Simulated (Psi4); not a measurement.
# MP2/def2-TZVPD (density fitting with cc-pvqz-jkfit, density fitting for correlation, sweep point 5) run of AlH3SO (SMILES [OH][AlH][SH])

Aim: the vertical ionisation energy of AlH3SO at MP2/def2-TZVPD (density fitting with cc-pvqz-jkfit, density fitting for correlation, sweep point 5), from 2 runs. 

Program for the calculation: Psi4 1.11.

4 further runs of the same task are left out: 2 that didn't finish, 2 set aside as unsound or not needed.

### Step 1. The structure to begin with

AlH3SO has 6 atoms, charge 0, and is taken as a singlet. As SMILES, `[OH][AlH][SH]`. The shape is that of a PBE0-D4/def2-TZVP optimisation. This is one conformer, not always the lowest.

Bond lengths: O1–Al2 1.690 Å, Al2–S3 2.186 Å, O1–H4 0.955 Å, Al2–H5 1.569 Å, S3–H6 1.344 Å. Angles: O1–Al2–S3 122.3°, O1–Al2–H5 118.4°, S3–Al2–H5 119.3°, Al2–O1–H4 126.2°, Al2–S3–H6 94.2°.

### Step 2. A single-point energy at MP2/def2-TZVPD (density fitting with cc-pvqz-jkfit, density fitting for correlation, sweep point 5)

The input, run.py:

```python
import psi4

psi4.set_memory(1600000000)
psi4.set_num_threads(1)
psi4.core.set_output_file('output.dat', False)

m = psi4.geometry("""
O     -1.108900    -0.531100    -0.885000
Al     0.267100     0.390800    -0.551000
S      1.228200     0.385700     1.412200
H     -1.564400    -1.105800    -0.273700
H      0.868700     1.276400    -1.698100
H      0.351400    -0.480000     1.949300
symmetry c1
""")

options = {'basis': 'def2-TZVPD', 'puream': True, 'scf_type': 'df', 'num_frozen_docc': 11, 'df_basis_scf': 'cc-pvqz-jkfit'}
psi4.set_options(options)

E, wfn = psi4.energy('mp2', return_wfn=True)
print('E =', round(E, 9))
```

Started as:

```
python run.py
```

output.dat:

```text
[...]
  Running in c1 symmetry.
[...]
  Nuclear repulsion =  131.686377877149908
[...]
  Multiplicity = 1
[...]
  Nalpha       = 20
  Nbeta        = 20
[...]
    Number of basis functions: 156
[...]
   @DF-RHF iter   1:  -716.08490381134391   -8.42053e-01   3.75855e-03 ADIIS/DIIS
[...]
   @DF-RHF iter  11:  -716.21767836959043   -1.90994e-11   6.77399e-09 DIIS
[...]
    Orbital Energies [Eh]
    ---------------------
    Doubly Occupied:
       1A    -91.946557     2A    -58.490127     3A    -20.549378
       4A     -8.953163     5A     -6.634588     6A     -6.633731
       7A     -6.633223     8A     -4.904810     9A     -3.220810
      10A     -3.219344    11A     -3.218418    12A     -1.316353
      13A     -0.956713    14A     -0.699671    15A     -0.563583
      16A     -0.545127    17A     -0.512654    18A     -0.484983
      19A     -0.428579    20A     -0.389065
[...]
  @DF-RHF Final Energy:  -716.21767836959043
   => Energetics <=
    Nuclear Repulsion Energy =            131.6863778771499085
    One-Electron Energy =               -1255.2063566471038030
    Two-Electron Energy =                 407.3023004003634924
    Total Energy =                       -716.2176783695904305
[...]
 Multipole Moments:
 ------------------------------------------------------------------------------------
     Multipole            Electronic (a.u.)      Nuclear  (a.u.)        Total (a.u.)
 ------------------------------------------------------------------------------------
 L = 1.  Multiply by 2.5417464519 to convert [e a0] to [Debye]
 Dipole X            :          0.8801120           -1.2411211           -0.3610090
 Dipole Y            :          0.6039391           -0.9906190           -0.3866798
 Dipole Z            :          0.1793899            0.1271209            0.3065108
 Magnitude           :                                                    0.6113900
[...]
```

The script printed:

```text
E = -716.708345742
```

Wall time 2.6 s (1 thread of Intel Xeon 6975P-C (Granite Rapids), shared host); peak memory 0.32 GiB.

### Step 3. The doublet cation, same level

The input, job.py:

```python
import psi4

psi4.set_memory('1600 MB')
psi4.set_num_threads(1)
psi4.core.set_output_file('psi4.out', False)

mol = psi4.geometry("""
1 2
O     -1.108900    -0.531100    -0.885000
Al     0.267100     0.390800    -0.551000
S      1.228200     0.385700     1.412200
H     -1.564400    -1.105800    -0.273700
H      0.868700     1.276400    -1.698100
H      0.351400    -0.480000     1.949300
symmetry c1
""")

psi4.set_options({
    'basis': 'def2-TZVPD',
    'reference': 'uhf',
    'puream': True,
    'scf_type': 'df',
    'num_frozen_docc': 11,
    'df_basis_scf': 'cc-pvqz-jkfit',
    'maxiter': 150,
})

e_tot, wfn = psi4.energy('mp2', molecule=mol, return_wfn=True)
print(f'total energy {e_tot:.8f} hartree = {e_tot * 27.211386:.5f} eV')
for k, v in sorted(psi4.core.scalar_variables().items()):
    print(f'{k:45s} {v:18.10f}')
```

Started as:

```
python job.py
```

psi4.out:

```text
[...]
  Running in c1 symmetry.
[...]
  Nuclear repulsion =  131.686377877149908
[...]
  Multiplicity = 2
[...]
  Nalpha       = 20
  Nbeta        = 19
[...]
    Number of basis functions: 156
[...]
   @DF-UHF iter   1:  -715.72613001721174   -4.83279e-01   3.75508e-03 ADIIS/DIIS
[...]
   @DF-UHF iter  15:  -715.88223660372842   -1.61435e-11   8.48417e-09 DIIS
[...]
   @S^2 Observed:                7.639366783E-01
[...]
    Orbital Energies [Eh]
    ---------------------
    Alpha Occupied:
       1A    -92.299169     2A    -58.704969     3A    -20.726901
       4A     -9.303887     5A     -6.999965     6A     -6.981053
       7A     -6.980078     8A     -5.120339     9A     -3.435920
      10A     -3.434957    11A     -3.432717    12A     -1.489536
      13A     -1.311749    14A     -0.879221    15A     -0.857283
      16A     -0.781497    17A     -0.776908    18A     -0.695946
      19A     -0.682836    20A     -0.651553
    Alpha Virtual:
      21A     -0.127382    22A     -0.123704    23A     -0.108590
      24A     -0.074680    25A     -0.067614    26A     -0.067056
[...]
  @DF-UHF Final Energy:  -715.88223660372842
   => Energetics <=
    Nuclear Repulsion Energy =            131.6863778771499085
    One-Electron Energy =               -1245.0292970891807727
    Two-Electron Energy =                 397.4606826083025339
    Total Energy =                       -715.8822366037284155
  UHF NO Occupations:
  HONO-2 :   18  A 1.9994900
  HONO-1 :   19  A 1.9939918
[...]
 Multipole Moments:
 ------------------------------------------------------------------------------------
     Multipole            Electronic (a.u.)      Nuclear  (a.u.)        Total (a.u.)
 ------------------------------------------------------------------------------------
 L = 1.  Multiply by 2.5417464519 to convert [e a0] to [Debye]
 Dipole X            :          1.9121214           -1.2411211            0.6710003
 Dipole Y            :          0.8440844           -0.9906190           -0.1465346
 Dipole Z            :          1.6340205            0.1271209            1.7611414
 Magnitude           :                                                    1.8903261
[...]
```

On the terminal:

```text
total energy -716.33188027 hartree = -19492.38330 eV
CURRENT CORRELATION ENERGY                         -0.4496436654
CURRENT ENERGY                                   -716.3318802691
CURRENT REFERENCE ENERGY                         -715.8822366037
CUSTOM SCS-MP2 CORRELATION ENERGY                  -0.4496029125
CUSTOM SCS-MP2 TOTAL ENERGY                      -716.3318395162
DD SOLVATION ENERGY                                 0.0000000000
HF KINETIC ENERGY                                 715.9504083624
HF POTENTIAL ENERGY                             -1431.8326449661
HF TOTAL ENERGY                                  -715.8822366037
HF VIRIAL RATIO                                     1.9999047815
MP2 CORRELATION ENERGY                             -0.4496436654
MP2 DOUBLES ENERGY                                 -0.4496436654
MP2 OPPOSITE-SPIN CORRELATION ENERGY               -0.3458327201
MP2 SAME-SPIN CORRELATION ENERGY                   -0.1038109454
MP2 SINGLES ENERGY                                 -0.0000000000
MP2 TOTAL ENERGY                                 -716.3318802691
NUCLEAR REPULSION ENERGY                          131.6863778771
ONE-ELECTRON ENERGY                             -1245.0292970892
PCM POLARIZATION ENERGY                             0.0000000000
PE ENERGY                                           0.0000000000
SCF ITERATION ENERGY                             -715.8822366037
SCF ITERATIONS                                     15.0000000000
SCF TOTAL ENERGY                                 -715.8822366037
SCS-MP2 CORRELATION ENERGY                         -0.4496029125
SCS-MP2 TOTAL ENERGY                             -716.3318395162
TWO-ELECTRON ENERGY                               397.4606826083
```

It took 4.2 s on 1 thread of Intel Xeon 6975P-C (Granite Rapids), shared host; peak memory 0.32 GiB.

### Step 4. Summary of results

At MP2/def2-TZVPD (density fitting with cc-pvqz-jkfit, density fitting for correlation, sweep point 5), 11 core orbitals frozen:

| quantity | value |
| --- | --- |
| singlet AlH3SO: total energy | -716.70835 Eh |
| singlet AlH3SO: HOMO energy (Hartree–Fock orbitals) | -10.59 eV |
| singlet AlH3SO: LUMO energy (Hartree–Fock orbitals) | 1.00 eV |
| singlet AlH3SO: HOMO–LUMO gap (Hartree–Fock orbitals) | 11.59 eV |
| singlet AlH3SO: correlation energy (11 core orbitals frozen) | -490.7 mEh |
| doublet cation: total energy | -716.33188 Eh |
| doublet cation: HOMO energy (Hartree–Fock orbitals) (highest over α and β) | -17.71 eV |
| doublet cation: LUMO energy (Hartree–Fock orbitals) (lowest over α and β) | -7.93 eV |
| doublet cation: correlation energy (11 core orbitals frozen) | -449.6 mEh |
| doublet cation: ⟨S²⟩ of the reference determinant | 0.764 |
| vertical ionisation energy (to the doublet cation) | 10.244 eV |

In words: Removing an electron at fixed nuclei costs 10.24 eV (988 kJ/mol).
